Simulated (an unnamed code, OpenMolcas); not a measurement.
# Computed against measured: atomisation enthalpy at 298 K

6 molecules with nitrogen; the atomisation enthalpy at 298 K in kJ/mol, computed less measured. Shapes, held fixed at every level: PBE0-D4/def2-TZVP. Flexible molecules stand in one conformer, not always the lowest. Thermal terms are harmonic and unscaled (PBE0-D4/def2-TZVP); the spin-orbit lowering of the free atoms is taken from their spectra. Programs: unnamed code, OpenMolcas 26.06. Measured values: Active Thermochemical Tables, CRC Handbook of Chemistry and Physics.

Levels: A = HF/STO-3G; B = HF/def2-SVP; C = r2SCAN-D4/def2-TZVPP; D = PBE0-D4/def2-TZVPP; E = CCSD(T)/def2-SVP.

```csv
molecule,from tabulated heats,A,B,C,D,E
N2O (SMILES N#[N+][O-]),1112,-1278,-774,+18,+22,-125
C2H3N (SMILES CC#N),2486,-598,-741,-12,+10,-126
CH3NO (formamide),2286,-903,-788,0,+7,-153
CH5N (methylamine),2300,-388,-685,-15,-2,-139
C3H3NO (oxazole),3542,-1057,-1153,+19,+54,-189
C4H11N (tert-butylamine),5859,-575,-1537,-11,+22,-265
```

(1) Which level does best on this set, which worst, and which err to one side?

Answers

(1) 
```csv
level,kind,mean error,mean absolute error,worst case
HF/STO-3G,Hartree–Fock,-799.8,799.8,N2O
HF/def2-SVP,Hartree–Fock,-946.3,946.3,C4H11N
r2SCAN-D4/def2-TZVPP,meta-GGA,-0.2,12.5,C3H3NO
PBE0-D4/def2-TZVPP,global hybrid,+18.8,19.5,C3H3NO
CCSD(T)/def2-SVP,coupled cluster or CI,-166.2,166.2,C4H11N
```

On this set r2SCAN-D4/def2-TZVPP has the smallest mean absolute error and HF/def2-SVP the largest. Without C4H11N the largest would be that of HF/STO-3G. HF/STO-3G is too low in 6 of 6; HF/def2-SVP is too low in 6 of 6; PBE0-D4/def2-TZVPP is too high in 5 of 6; CCSD(T)/def2-SVP is too low in 6 of 6. Heats of the atoms come from ATcT where it has them. The levels differ in basis as well as in method. Where a negative error exceeds the measured value, the molecule comes out unbound. Hartree–Fock lacks correlation and underbinds. Correlated wave functions converge slowly with the basis. The set is small.

Cost: CCSD(T)/def2-SVP single point in the unnamed code (6 runs), 0.25 to 10 s each on 2 to 4 threads; PBE0-D4/def2-TZVP vibrational analysis in the unnamed code (6 runs), 7 s to 5.1 min each on 2 to 4 threads. This isn't a like-for-like benchmark. Some hosts were shared, so the times are rough. The unnamed code was a development build.
